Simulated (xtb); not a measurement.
xtb input:

```bash
xtb mol.xyz --gfn 2 --ohess tight --chrg 0 --uhf 0
```
mol.xyz:
```
2

N      0.09543473    -0.06654539    -0.51045812
H     -0.08792056     0.06194324     0.47918759
```

Q: What final total energy does it print?

A: -3.20438 Eh (GFN2-xTB). This is NH optimised with no unpaired electrons (`--uhf 0`), which leaves the degenerate π pair partly filled and the HOMO-LUMO gap at zero; the ground state of real NH is a triplet.
